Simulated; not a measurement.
# Molecular dynamics of BH4NO

input.yaml

```yaml
crystal:
  periodic: [false, false, false]
  atoms:
    - { symbol: B, position_ang: [-0.04031, -0.209711, 0.080272] }
    - { symbol: H, position_ang: [-0.202319, -0.353211, 1.265555] }
    - { symbol: O, position_ang: [1.238902, -0.195094, -0.401301] }
    - { symbol: H, position_ang: [1.273427, -0.281418, -1.369243] }
    - { symbol: "N", position_ang: [-1.209943, -0.089678, -0.732792] }
    - { symbol: H, position_ang: [-2.099844, 0.261471, -0.399698] }
    - { symbol: H, position_ang: [-1.127306, 0.007355, -1.747227] }
basis:
  gaussian: { orbitals: def2-SVP }
hamiltonian:
  xc: pbe0
md:
  timestep: 1.0
  n_steps: 250
  ensemble: nvt_langevin
  temperature: 500.0
  initial_velocities: maxwell_boltzmann
  seed: 134376
  friction: 0.05
  temperature_schedule:
    - { n_steps: 62, end_temperature: 500.0 }
    - { n_steps: 188, end_temperature: 1000.0 }
```

Command:

```bash
$ dft run input.yaml --threads 1 --pin off --max-ram 2048MiB --backend cpu --events-out ev --progress --plain --runs-dir out
```

It goes on from the last frame of an earlier run, with new velocities.

Output, in part (one step line in 3, the closing report, with atoms numbered from 0):

```
md step     0: t =     0.00 fs  T =   428.6 K (target 500.0 K)  F+E_penalty+E_count = -4272.68973735 eV  E_kin = 0.387780 eV  (22 SCF iters)
md step     3: t =     3.00 fs  T =   386.3 K (target 500.0 K)  F+E_penalty+E_count = -4272.57739452 eV  E_kin = 0.349509 eV  (24 SCF iters)
md step     6: t =     6.00 fs  T =   358.7 K (target 500.0 K)  F+E_penalty+E_count = -4272.47093445 eV  E_kin = 0.324585 eV  (24 SCF iters)
md step     9: t =     9.00 fs  T =   480.7 K (target 500.0 K)  F+E_penalty+E_count = -4272.57877411 eV  E_kin = 0.434960 eV  (22 SCF iters)
md step    12: t =    12.00 fs  T =   389.0 K (target 500.0 K)  F+E_penalty+E_count = -4272.46978324 eV  E_kin = 0.351963 eV  (22 SCF iters)
md step    15: t =    15.00 fs  T =   395.8 K (target 500.0 K)  F+E_penalty+E_count = -4272.55227073 eV  E_kin = 0.358161 eV  (23 SCF iters)
md step    18: t =    18.00 fs  T =   505.6 K (target 500.0 K)  F+E_penalty+E_count = -4272.54412660 eV  E_kin = 0.457502 eV  (23 SCF iters)
md step    21: t =    21.00 fs  T =   489.6 K (target 500.0 K)  F+E_penalty+E_count = -4272.56004344 eV  E_kin = 0.442960 eV  (24 SCF iters)
md step    24: t =    24.00 fs  T =   423.2 K (target 500.0 K)  F+E_penalty+E_count = -4272.53531646 eV  E_kin = 0.382913 eV  (24 SCF iters)
md step    27: t =    27.00 fs  T =   265.5 K (target 500.0 K)  F+E_penalty+E_count = -4272.44674811 eV  E_kin = 0.240253 eV  (23 SCF iters)
md step    30: t =    30.00 fs  T =   447.3 K (target 500.0 K)  F+E_penalty+E_count = -4272.48907365 eV  E_kin = 0.404690 eV  (24 SCF iters)
md step    33: t =    33.00 fs  T =   505.9 K (target 500.0 K)  F+E_penalty+E_count = -4272.55344203 eV  E_kin = 0.457720 eV  (24 SCF iters)
md step    36: t =    36.00 fs  T =   433.3 K (target 500.0 K)  F+E_penalty+E_count = -4272.55914318 eV  E_kin = 0.392077 eV  (23 SCF iters)
md step    39: t =    39.00 fs  T =   340.2 K (target 500.0 K)  F+E_penalty+E_count = -4272.50992567 eV  E_kin = 0.307788 eV  (23 SCF iters)
md step    42: t =    42.00 fs  T =   228.3 K (target 500.0 K)  F+E_penalty+E_count = -4272.38870281 eV  E_kin = 0.206566 eV  (24 SCF iters)
md step    45: t =    45.00 fs  T =   350.2 K (target 500.0 K)  F+E_penalty+E_count = -4272.33022799 eV  E_kin = 0.316845 eV  (23 SCF iters)
md step    48: t =    48.00 fs  T =   497.7 K (target 500.0 K)  F+E_penalty+E_count = -4272.44707190 eV  E_kin = 0.450363 eV  (24 SCF iters)
md step    51: t =    51.00 fs  T =   657.4 K (target 500.0 K)  F+E_penalty+E_count = -4272.55923056 eV  E_kin = 0.594837 eV  (24 SCF iters)
md step    54: t =    54.00 fs  T =   640.7 K (target 500.0 K)  F+E_penalty+E_count = -4272.51304838 eV  E_kin = 0.579751 eV  (24 SCF iters)
md step    57: t =    57.00 fs  T =   555.8 K (target 500.0 K)  F+E_penalty+E_count = -4272.46301926 eV  E_kin = 0.502869 eV  (22 SCF iters)
md step    60: t =    60.00 fs  T =   443.2 K (target 500.0 K)  F+E_penalty+E_count = -4272.34987867 eV  E_kin = 0.401039 eV  (23 SCF iters)
md step    63: t =    63.00 fs  T =   208.5 K (target 501.3 K)  F+E_penalty+E_count = -4272.19518931 eV  E_kin = 0.188656 eV  (24 SCF iters)
md step    66: t =    66.00 fs  T =   317.8 K (target 509.3 K)  F+E_penalty+E_count = -4272.21657898 eV  E_kin = 0.287507 eV  (24 SCF iters)
md step    69: t =    69.00 fs  T =   509.8 K (target 517.3 K)  F+E_penalty+E_count = -4272.40740170 eV  E_kin = 0.461248 eV  (23 SCF iters)
md step    72: t =    72.00 fs  T =   583.3 K (target 525.3 K)  F+E_penalty+E_count = -4272.57471020 eV  E_kin = 0.527827 eV  (23 SCF iters)
md step    75: t =    75.00 fs  T =   392.3 K (target 533.2 K)  F+E_penalty+E_count = -4272.45280111 eV  E_kin = 0.354988 eV  (23 SCF iters)
md step    78: t =    78.00 fs  T =   665.8 K (target 541.2 K)  F+E_penalty+E_count = -4272.56264529 eV  E_kin = 0.602452 eV  (23 SCF iters)
md step    81: t =    81.00 fs  T =   596.2 K (target 549.2 K)  F+E_penalty+E_count = -4272.42767137 eV  E_kin = 0.539420 eV  (24 SCF iters)
md step    84: t =    84.00 fs  T =   563.7 K (target 557.2 K)  F+E_penalty+E_count = -4272.37425274 eV  E_kin = 0.510018 eV  (24 SCF iters)
md step    87: t =    87.00 fs  T =   396.3 K (target 565.2 K)  F+E_penalty+E_count = -4272.28245965 eV  E_kin = 0.358577 eV  (24 SCF iters)
md step    90: t =    90.00 fs  T =   558.0 K (target 573.1 K)  F+E_penalty+E_count = -4272.41422511 eV  E_kin = 0.504935 eV  (23 SCF iters)
md step    93: t =    93.00 fs  T =   639.1 K (target 581.1 K)  F+E_penalty+E_count = -4272.58182919 eV  E_kin = 0.578271 eV  (24 SCF iters)
md step    96: t =    96.00 fs  T =   909.1 K (target 589.1 K)  F+E_penalty+E_count = -4272.58713733 eV  E_kin = 0.822589 eV  (24 SCF iters)
md step    99: t =    99.00 fs  T =   617.0 K (target 597.1 K)  F+E_penalty+E_count = -4272.36171685 eV  E_kin = 0.558247 eV  (24 SCF iters)
md step   102: t =   102.00 fs  T =   366.3 K (target 605.1 K)  F+E_penalty+E_count = -4272.22454600 eV  E_kin = 0.331428 eV  (24 SCF iters)
md step   105: t =   105.00 fs  T =   400.4 K (target 613.0 K)  F+E_penalty+E_count = -4272.23279738 eV  E_kin = 0.362279 eV  (24 SCF iters)
md step   108: t =   108.00 fs  T =   588.6 K (target 621.0 K)  F+E_penalty+E_count = -4272.40070405 eV  E_kin = 0.532584 eV  (24 SCF iters)
md step   111: t =   111.00 fs  T =   807.3 K (target 629.0 K)  F+E_penalty+E_count = -4272.54936276 eV  E_kin = 0.730430 eV  (24 SCF iters)
md step   114: t =   114.00 fs  T =   944.4 K (target 637.0 K)  F+E_penalty+E_count = -4272.46586569 eV  E_kin = 0.854529 eV  (24 SCF iters)
md step   117: t =   117.00 fs  T =  1095.3 K (target 644.9 K)  F+E_penalty+E_count = -4272.49561893 eV  E_kin = 0.991054 eV  (23 SCF iters)
md step   120: t =   120.00 fs  T =   848.6 K (target 652.9 K)  F+E_penalty+E_count = -4272.27163094 eV  E_kin = 0.767805 eV  (23 SCF iters)
md step   123: t =   123.00 fs  T =   671.2 K (target 660.9 K)  F+E_penalty+E_count = -4272.19180643 eV  E_kin = 0.607284 eV  (24 SCF iters)
md step   126: t =   126.00 fs  T =   583.9 K (target 668.9 K)  F+E_penalty+E_count = -4272.23498683 eV  E_kin = 0.528315 eV  (24 SCF iters)
md step   129: t =   129.00 fs  T =   746.8 K (target 676.9 K)  F+E_penalty+E_count = -4272.39645296 eV  E_kin = 0.675741 eV  (24 SCF iters)
md step   132: t =   132.00 fs  T =   549.8 K (target 684.8 K)  F+E_penalty+E_count = -4272.54003049 eV  E_kin = 0.497490 eV  (24 SCF iters)
md step   135: t =   135.00 fs  T =   651.8 K (target 692.8 K)  F+E_penalty+E_count = -4272.55281032 eV  E_kin = 0.589719 eV  (23 SCF iters)
md step   138: t =   138.00 fs  T =   455.8 K (target 700.8 K)  F+E_penalty+E_count = -4272.46297023 eV  E_kin = 0.412374 eV  (22 SCF iters)
md step   141: t =   141.00 fs  T =   344.5 K (target 708.8 K)  F+E_penalty+E_count = -4272.35665343 eV  E_kin = 0.311752 eV  (24 SCF iters)
md step   144: t =   144.00 fs  T =   531.6 K (target 716.8 K)  F+E_penalty+E_count = -4272.41493641 eV  E_kin = 0.481036 eV  (24 SCF iters)
md step   147: t =   147.00 fs  T =   470.9 K (target 724.7 K)  F+E_penalty+E_count = -4272.35254084 eV  E_kin = 0.426088 eV  (23 SCF iters)
md step   150: t =   150.00 fs  T =   515.1 K (target 732.7 K)  F+E_penalty+E_count = -4272.43159899 eV  E_kin = 0.466081 eV  (24 SCF iters)
md step   153: t =   153.00 fs  T =   561.5 K (target 740.7 K)  F+E_penalty+E_count = -4272.39400715 eV  E_kin = 0.508087 eV  (24 SCF iters)
md step   156: t =   156.00 fs  T =   510.0 K (target 748.7 K)  F+E_penalty+E_count = -4272.51117163 eV  E_kin = 0.461481 eV  (24 SCF iters)
md step   159: t =   159.00 fs  T =   373.2 K (target 756.6 K)  F+E_penalty+E_count = -4272.48407078 eV  E_kin = 0.337685 eV  (24 SCF iters)
md step   162: t =   162.00 fs  T =   438.7 K (target 764.6 K)  F+E_penalty+E_count = -4272.40172646 eV  E_kin = 0.396962 eV  (24 SCF iters)
md step   165: t =   165.00 fs  T =   661.9 K (target 772.6 K)  F+E_penalty+E_count = -4272.41569605 eV  E_kin = 0.598920 eV  (23 SCF iters)
md step   168: t =   168.00 fs  T =   767.2 K (target 780.6 K)  F+E_penalty+E_count = -4272.35836210 eV  E_kin = 0.694160 eV  (24 SCF iters)
md step   171: t =   171.00 fs  T =   964.5 K (target 788.6 K)  F+E_penalty+E_count = -4272.44285276 eV  E_kin = 0.872703 eV  (23 SCF iters)
md step   174: t =   174.00 fs  T =   781.7 K (target 796.5 K)  F+E_penalty+E_count = -4272.26971902 eV  E_kin = 0.707255 eV  (24 SCF iters)
md step   177: t =   177.00 fs  T =   330.1 K (target 804.5 K)  F+E_penalty+E_count = -4271.72731192 eV  E_kin = 0.298708 eV  (23 SCF iters)
md step   180: t =   180.00 fs  T =   678.1 K (target 812.5 K)  F+E_penalty+E_count = -4272.16892782 eV  E_kin = 0.613523 eV  (24 SCF iters)
md step   183: t =   183.00 fs  T =   748.0 K (target 820.5 K)  F+E_penalty+E_count = -4272.47671172 eV  E_kin = 0.676835 eV  (23 SCF iters)
md step   186: t =   186.00 fs  T =   797.6 K (target 828.5 K)  F+E_penalty+E_count = -4272.44552014 eV  E_kin = 0.721710 eV  (24 SCF iters)
md step   189: t =   189.00 fs  T =   880.5 K (target 836.4 K)  F+E_penalty+E_count = -4272.13599090 eV  E_kin = 0.796711 eV  (23 SCF iters)
md step   192: t =   192.00 fs  T =   679.2 K (target 844.4 K)  F+E_penalty+E_count = -4272.02191430 eV  E_kin = 0.614583 eV  (24 SCF iters)
md step   195: t =   195.00 fs  T =   529.5 K (target 852.4 K)  F+E_penalty+E_count = -4272.10858391 eV  E_kin = 0.479093 eV  (23 SCF iters)
md step   198: t =   198.00 fs  T =   697.9 K (target 860.4 K)  F+E_penalty+E_count = -4272.34813009 eV  E_kin = 0.631440 eV  (24 SCF iters)
md step   201: t =   201.00 fs  T =  1225.1 K (target 868.4 K)  F+E_penalty+E_count = -4272.45382544 eV  E_kin = 1.108492 eV  (24 SCF iters)
md step   204: t =   204.00 fs  T =   596.5 K (target 876.3 K)  F+E_penalty+E_count = -4272.03705537 eV  E_kin = 0.539744 eV  (24 SCF iters)
md step   207: t =   207.00 fs  T =   937.7 K (target 884.3 K)  F+E_penalty+E_count = -4272.18701066 eV  E_kin = 0.848464 eV  (24 SCF iters)
md step   210: t =   210.00 fs  T =  1130.2 K (target 892.3 K)  F+E_penalty+E_count = -4272.30985470 eV  E_kin = 1.022658 eV  (24 SCF iters)
md step   213: t =   213.00 fs  T =  1306.2 K (target 900.3 K)  F+E_penalty+E_count = -4272.21466124 eV  E_kin = 1.181868 eV  (24 SCF iters)
md step   216: t =   216.00 fs  T =   565.6 K (target 908.2 K)  F+E_penalty+E_count = -4271.97215646 eV  E_kin = 0.511792 eV  (25 SCF iters)
md step   219: t =   219.00 fs  T =   746.9 K (target 916.2 K)  F+E_penalty+E_count = -4272.19243655 eV  E_kin = 0.675851 eV  (23 SCF iters)
md step   222: t =   222.00 fs  T =   957.5 K (target 924.2 K)  F+E_penalty+E_count = -4272.33008697 eV  E_kin = 0.866382 eV  (23 SCF iters)
md step   225: t =   225.00 fs  T =   897.9 K (target 932.2 K)  F+E_penalty+E_count = -4272.17501182 eV  E_kin = 0.812403 eV  (24 SCF iters)
md step   228: t =   228.00 fs  T =   959.6 K (target 940.2 K)  F+E_penalty+E_count = -4271.94988892 eV  E_kin = 0.868274 eV  (24 SCF iters)
md step   231: t =   231.00 fs  T =   765.6 K (target 948.1 K)  F+E_penalty+E_count = -4271.96987176 eV  E_kin = 0.692727 eV  (24 SCF iters)
md step   234: t =   234.00 fs  T =   619.6 K (target 956.1 K)  F+E_penalty+E_count = -4272.18430015 eV  E_kin = 0.560652 eV  (24 SCF iters)
md step   237: t =   237.00 fs  T =   655.8 K (target 964.1 K)  F+E_penalty+E_count = -4272.28154263 eV  E_kin = 0.593412 eV  (24 SCF iters)
md step   240: t =   240.00 fs  T =   733.0 K (target 972.1 K)  F+E_penalty+E_count = -4272.35820981 eV  E_kin = 0.663210 eV  (24 SCF iters)
md step   243: t =   243.00 fs  T =   925.9 K (target 980.1 K)  F+E_penalty+E_count = -4272.43761069 eV  E_kin = 0.837803 eV  (24 SCF iters)
md step   246: t =   246.00 fs  T =  1076.2 K (target 988.0 K)  F+E_penalty+E_count = -4272.37557645 eV  E_kin = 0.973803 eV  (24 SCF iters)
md step   249: t =   249.00 fs  T =  1215.0 K (target 996.0 K)  F+E_penalty+E_count = -4272.24288119 eV  E_kin = 1.099389 eV  (24 SCF iters)
md step   250: t =   250.00 fs  T =   921.3 K (target 998.7 K)  F+E_penalty+E_count = -4272.08444854 eV  E_kin = 0.833603 eV  (23 SCF iters)
Total energy: -4272.08447049 eV, -156.9962085675 hartree
Atom 0 at    -0.278392    -0.825482    -0.285828 Å, force     1.829658     2.165901     1.070576 eV/Å
Atom 1 at    -0.842490    -1.581211     0.443180 Å, force     0.527479    -0.996378     0.219357 eV/Å
Atom 2 at     1.027785    -0.413076    -0.009428 Å, force    -2.072804    -3.347585     1.390423 eV/Å
Atom 3 at     1.438094     0.289285    -0.424934 Å, force     0.864426     2.234829    -1.620550 eV/Å
Atom 4 at    -1.201078    -0.157357    -1.076076 Å, force    -2.580607    -4.296879     1.621900 eV/Å
Atom 5 at    -2.071068    -0.790435    -0.966729 Å, force     1.422184     2.255013    -0.921069 eV/Å
Atom 6 at    -1.234587     0.596564    -1.670589 Å, force     0.009664     1.985099    -1.760637 eV/Å
Dipole moment:    -0.207037     0.336015    -0.424971 e Å
```

The run went to its last step. The schedule's set-point averaged 834 K over the second half and the system 716 K. A run of 0.25 ps of so small a system gives no equilibrium averages.

The same pairs are bonded in the first frame and the last. Pairs count as bonded within 1.25 times the sum of covalent radii (0.12 Å more for H–H).

Last frame:

```xyz
7
Properties=species:S:1:pos:R:3
B -0.278 -0.826 -0.286
H -0.843 -1.581 0.443
O 1.028 -0.413 -0.009
H 1.438 0.289 -0.425
N -1.201 -0.157 -1.076
H -2.071 -0.790 -0.967
H -1.235 0.597 -1.671
```

Time of the run: 5.4 min on 1 thread of Arm Neoverse V1, on a shared host, peak memory 0.1 GiB.
